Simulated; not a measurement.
Isomers of C$_{4}$H$_{5}$F, relaxed with PBE0-D4/def2-TZVP; electronic energies, one conformer each and not always the lowest. Functionals use def2-TZVPP; CBS adds triple-zeta CCSD(T) − MP2 to the MP2 limit of def2-TZVPP and def2-QZVPP.

**Question.** Order them by energy at frozen-core CCSD(T)/CBS, lowest first. (Estimate.)
A. `C#CC(C)F`
B. `CC1(F)C=C1`
C. `C=C1CC1F`
D. `CC1C=C1F`

**Answer.** A (0.0 kcal/mol), C (8.6 kcal/mol), B (10.8 kcal/mol), D (24.1 kcal/mol).

**Question.** How do B3LYP, MP2/CBS(def2), ωB97M-V, PBE-D4 place them (kcal/mol, against `C#CC(C)F`)? (Estimate.)

**Answer.** The program gave:
```tsv
isomer	B3LYP	MP2/CBS(def2)	ωB97M-V	PBE-D4
`CC1(F)C=C1`	10.7	10.4	8.4	5.3
`C=C1CC1F`	6.1	9.8	5.6	1.0
`CC1C=C1F`	22.9	23.8	21.6	16.2
```

B3LYP here is the variant with VWN-RPA as its local correlation; programs differ in this.

Wall-clock times of runs on species here: PBE0-D4/def2-TZVP vibrational analysis (4 runs), 2.9 to 4.7 min each. They ran on 2 threads of Arm Neoverse V1 or Intel Xeon Platinum 8259CL. Shared hosts; development build.
